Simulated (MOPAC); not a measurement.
**PM6-D3H4 run of [CH3]− (SMILES [CH3-])**

What is the vertical ionisation energy of [CH3]− at PM6-D3H4? 

The calculation is run with MOPAC 23.2.5.

1 further run of the same task is left out (set aside as unsound or not needed).

## Step 1: The system as given

The species is [CH3]− (4 atoms), meant as a singlet with charge -1. As SMILES, `[CH3-]`. The shape was relaxed beforehand at PM6-D3H4.

Bond lengths: C1–H2 1.050 Å, C1–H3 1.050 Å, C1–H4 1.050 Å. Angles: H2–C1–H3 120.0°, H2–C1–H4 120.0°, H3–C1–H4 120.0°.

## Step 2: The harmonic vibrations at PM6-D3H4

mol.mop

```
pm6-d3h4 force thermo charge=-1 aux(precision=6) threads=1

[CH3-]
C -0.053241 1 -0.054811 1 0.096560 1
H 0.052597 1 0.830982 1 0.649694 1
H -0.925616 1 -0.223532 1 -0.462267 1
H 0.713351 1 -0.771812 1 0.102133 1
```

Launch:

```
mopac mol.mop
```

mol.out:

```text
MOPAC v23.2.5
PM6-D3H4 CALCULATION RESULTS
[...]
           Empirical Formula: C H3  =     4 atoms
      MOLECULAR POINT GROUP   :   D3h
[...]
 DIPOLE           X         Y         Z       TOTAL
 POINT-CHG.     0.000     0.000    -0.000     0.000
 HYBRID         0.000     0.000    -0.000     0.000
 SUM            0.000     0.000    -0.000     0.000
          GRADIENT NORM =   0.00813
[...]
          ZERO POINT ENERGY      17.278 KCAL/MOL
[...]
 FREQUENCY           808.16         C 1 -- H 4         +33.3% ( 46.8%)      0.0%
[...]
 FREQUENCY          1373.80         C 1 -- H 4         +58.0% ( 69.3%)      0.4%
[...]
 FREQUENCY          2793.21         C 1 -- H 4         +60.6% ( 80.4%)     99.6%
[...]
 FREQUENCY          2944.28         C 1 -- H 4         +33.3% ( 53.9%)    100.0%
[...]
   TEMP. (K)   PARTITION FUNCTION   H.O.F.    ENTHALPY  HEAT CAPACITY ENTROPY
                                   KCAL/MOL   CAL/MOLE    CAL/K/MOL  CAL/K/MOL
 298.00  VIB.     0.1023D+01                    58.0288     0.8688     0.2405
         ROT.     0.3868D+02                   888.2803     2.9808    10.2447
         INT.     0.3958D+02                   946.3091     3.8496    10.4852
         TRA.     0.5636D+26                  1480.4672     4.9680    34.0677
         TOT.                       46.585    2426.7762     8.8176    44.5529
 200.00  VIB.     0.1003D+01                     7.3212     0.2216     0.0428
         ROT.     0.2127D+02                   596.1613     2.9808     9.0560
[...]
           FORCE CONSTANT IN CARTESIAN COORDINATES (Millidynes/A)
    ATOM   CHEMICAL       X               Y               Z
   NUMBER   SYMBOL  FORCE CONSTANT  FORCE CONSTANT  FORCE CONSTANT
      1       C        6.480463        6.480463        0.929545
      2       H        4.494006        0.695442        0.103617
      3       H        1.645076        3.544372        0.103617
      4       H        1.645090        3.544358        0.103618
[...]
 * JOB ENDED NORMALLY *
[...]
```

Wall time 0.04 s (1 thread of Arm Neoverse N1, shared host).

## Step 3: Doublet neutral CH3: a single-point energy at PM6-D3H4

input.mop

```
1SCF DOUBLET DISP PM6-D3H4 AUX(PRECISION=6) T=10M THREADS=1
energy of CH3

C     -0.053241 +1    -0.054811 +1     0.096560 +1
H      0.052597 +1     0.830982 +1     0.649694 +1
H     -0.925616 +1    -0.223532 +1    -0.462267 +1
H      0.713351 +1    -0.771812 +1     0.102133 +1
```

Launch:

```
mopac input.mop
```

input.out, shortened:

```text
MOPAC v23.2.5
PM6-D3H4 CALCULATION RESULTS
[...]
           Empirical Formula: C H3  =     4 atoms
      MOLECULAR POINT GROUP   :   D3h
[...]
     SCF FIELD WAS ACHIEVED
[...]
                              SUM =         32.86476 KCAL/MOL = FINAL HEAT OF FORMATION
          TOTAL ENERGY            =       -161.90962 EV
          ELECTRONIC ENERGY       =       -316.84579 EV
          CORE-CORE REPULSION     =        154.93617 EV
          COSMO AREA              =         53.25 SQUARE ANGSTROMS
          COSMO VOLUME            =         35.82 CUBIC ANGSTROMS
          IONIZATION POTENTIAL    =         10.141184 EV
          ALPHA SOMO LUMO (EV)    =        -10.141  6.223
          BETA  SOMO LUMO (EV)    =        -14.189  0.706
          NO. OF ALPHA ELECTRONS  =          4
          NO. OF BETA  ELECTRONS  =          3
          MOLECULAR WEIGHT        =         15.0347         POINT GROUP:  D3h
[...]
                             CARTESIAN COORDINATES
   1    C       -0.053241000    -0.054811000     0.096560000
   2    H        0.052597000     0.830982000     0.649694000
   3    H       -0.925616000    -0.223532000    -0.462267000
   4    H        0.713351000    -0.771812000     0.102133000
           Empirical Formula: C H3  =     4 atoms
      MOLECULAR POINT GROUP   :   D3h
[...]
              NET ATOMIC CHARGES AND DIPOLE CONTRIBUTIONS
  ATOM NO.   TYPE          CHARGE      No. of ELECS.   s-Pop       p-Pop
    1          C          -0.438063        4.4381     1.15527     3.28279
    2          H           0.146021        0.8540     0.85398
    3          H           0.146021        0.8540     0.85398
    4          H           0.146021        0.8540     0.85398
 DIPOLE           X         Y         Z       TOTAL
 POINT-CHG.     0.000     0.000    -0.000     0.000
 HYBRID         0.000     0.000    -0.000     0.000
 SUM            0.000     0.000    -0.000     0.000
[...]
                    (S**2)  =    0.753765
[...]
 * JOB ENDED NORMALLY *
[...]
```

It took 0.04 s on 1 thread of Arm Neoverse N1, shared host.

## Step 4: Results

At PM6-D3H4:

| quantity | value |
| --- | --- |
| run 2, PM6-D3H4: heat of formation | 46.6 kcal/mol |
| run 2, PM6-D3H4: lowest harmonic wavenumber | 808 cm⁻¹ |
| run 2, PM6-D3H4: highest harmonic wavenumber | 2944 cm⁻¹ |
| run 2, PM6-D3H4: zero-point energy | 72.3 kJ/mol |
| doublet neutral CH3: total energy | -5.95007 Eh |
| doublet neutral CH3: dipole moment | 0.00 D |
| doublet neutral CH3: HOMO energy (over α and β) | -10.14 eV |
| doublet neutral CH3: LUMO energy (over α and β) | 0.71 eV |
| doublet neutral CH3: dispersion energy | 0.00 kJ/mol |
| doublet neutral CH3: heat of formation | 32.9 kcal/mol |
| doublet neutral CH3: ⟨S²⟩ | 0.754 |
| vertical detachment energy (to the doublet neutral) | -0.595 eV |

What this shows: The species is unbound against losing an electron at this level, by 0.59 eV (−13.7 kcal/mol); missing correlation or diffuse functions can give that sign where the real anion is bound. All 6 modes (run 2, PM6-D3H4) are real, so the shape is a minimum at this level.
